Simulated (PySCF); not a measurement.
Calibrating a computed adiabatic ionisation energy

Energies: ωB97X-D3(BJ)/ma-def2-TZVP (PySCF, density fitting, integration grid level 2) on PBE0-D3(BJ)/ma-def2-SVP structures. The prefix ma- adds one diffuse s and one diffuse p function on all atoms but H. Zero-point energies come from unscaled PBE0-D3(BJ)/ma-def2-SVP harmonic frequencies.

```json
{"molecule": "3-pentanone, `CCC(=O)CC` (C5H10O)", "computed / eV": "9.27", "measured / eV": "9.31"}
{"molecule": "`CCC=O` (C3H6O)", "computed / eV": "9.91", "measured / eV": "9.96"}
{"molecule": "trans-crotonaldehyde, `C/C=C/C=O` (C4H6O)", "computed / eV": "9.97", "measured / eV": "?"}
{"molecule": "`CC#CC=O` (C4H4O)", "computed / eV": "10.03", "measured / eV": "10.28"}
{"molecule": "propiolic acid, `C#CC(=O)O` (C3H2O2)", "computed / eV": "10.70", "measured / eV": "10.45"}
{"molecule": "`C=O` (CH2O)", "computed / eV": "10.83", "measured / eV": "10.88"}
```

Q: Fit a straight line to the complete rows and predict the measured value of `C/C=C/C=O` (C4H6O).

A: measured = 1.164 + 0.888·computed (5 points, rms 0.15 eV, correlation 0.960). At 9.97 this gives 10.02 eV; the measured value is 9.73 eV, so the fit is off by 0.29.

Measured values: NIST Chemistry WebBook, evaluated or the median of agreeing entries.

Notes. trans-crotonaldehyde: the relaxed radical cation lies 0.32 eV above the vertical state, which can't hold for one state at its own minimum: the two belong to different states, or the structure misses this level's minimum, so vertical and adiabatic values aren't comparable; the value from this structure is no true adiabatic energy.

(trans-crotonaldehyde) Run with `OMP_NUM_THREADS=1 python redox_run.py task.json out` on 1 thread of Intel Xeon Platinum 8488C, a shared host. Structures, frequencies and single points: 29 min of wall time.
